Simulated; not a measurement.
Stretching the Si1–H2 bond in H3Si (SMILES [SiH3]) (multiplicity 2 held, fragments rigid). Energies count from the point at 1.483 Å.
Geometry at that point (charge 0, multiplicity 2):
```xyz
4

Si    -0.0004     0.0000     0.0803
H     -0.5743     1.2882    -0.3781
H      1.4056    -0.1454    -0.3678
H     -0.8258    -1.1433    -0.3782
```

Unrestricted levels (U-) break spin symmetry where that is lower. Full CI gives the lowest state of the spin. Levels need not reach the same state.

Cores are frozen in the correlated methods.

Codes used: the program with Gaussian orbitals. Each number belongs to the level named beside it.

The comparison value is 71.27 kcal/mol (FCI/6-31G). Full CI is exact for the correlated electrons in its own basis alone.

### Question
Order these levels by the size of their error in the energy at R = 4.745 Å, against full CI in the same basis, smallest first: U-HF/6-31G, U-MP2/6-31G, U-SCS-MP2/6-31G. Give each level's value less the comparison value.

### Answer
U-SCS-MP2/6-31G (-0.01 kcal/mol), U-MP2/6-31G (-0.86 kcal/mol), U-HF/6-31G (-7.67 kcal/mol)

Doubts at one or more of the structures used: a spin-contaminated determinant (U-HF/6-31G, U-MP2/6-31G, U-SCS-MP2/6-31G).
